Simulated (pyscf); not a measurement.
H₃C–NH–CH₃ + HO–Ge(OH)(OH)–OH → H₃C–N(CH₃)–Ge(OH)(OH)–OH + H₂O, a four-centre exchange (singlet surface; H–N, Ge–O broken, Ge–N, H–O formed). Optimised with ωB97X-D3(BJ)/def2-SVP in PySCF. Energies in kcal/mol from the separated reactants.

Small-basis levels: PySCF, no dispersion term, spherical d functions. 

In single points SVWN5/6-31G*+LANL2DZ puts the saddle at -9.6 kcal/mol and the reaction energy at +8.9 kcal/mol. Should these be trusted to within a few kcal/mol? Compare with ωB97M-D3(BJ)/def2-TZVP.

ωB97M-D3(BJ)/def2-TZVP gives ΔE‡ = 11.5 kcal/mol and ΔE = +7.0 kcal/mol. SVWN5/6-31G*+LANL2DZ lies 21.1 kcal/mol under it in the barrier and 1.9 kcal/mol over it in the reaction energy, so on this step it does not hold to within 3.0 kcal/mol. At SVWN5/6-31G*+LANL2DZ this geometry lies under both the separated reactants and the separated products, so its ΔE‡ may be no barrier of that level. ωB97M-D3(BJ)/def2-TZVP has limits of its own. On the reactant side the descent ends in an adduct with a Ge–N contact (not fully relaxed), 14.9 kcal/mol under the separated species and 24.6 kcal/mol under the saddle at ωB97X-D3(BJ)/def2-TZVP. On the product side the descent ends in a bound adduct, 10.8 kcal/mol under the separated species and 15.0 kcal/mol under the saddle at ωB97X-D3(BJ)/def2-TZVP. What is counted as formed (Ge–N) is already present as a longer contact in the reactant adduct; forming that adduct is a step of its own. H₃C–NH–CH₃ lies 7.8 kcal/mol over its isomer H₃C–CH₂–NH₂ (electronic energy, ωB97M-D3(BJ)/def2-TZVP). One saddle was located; it need not be the lowest between these sides. In the def2 sets elements up to Kr have no core potential.
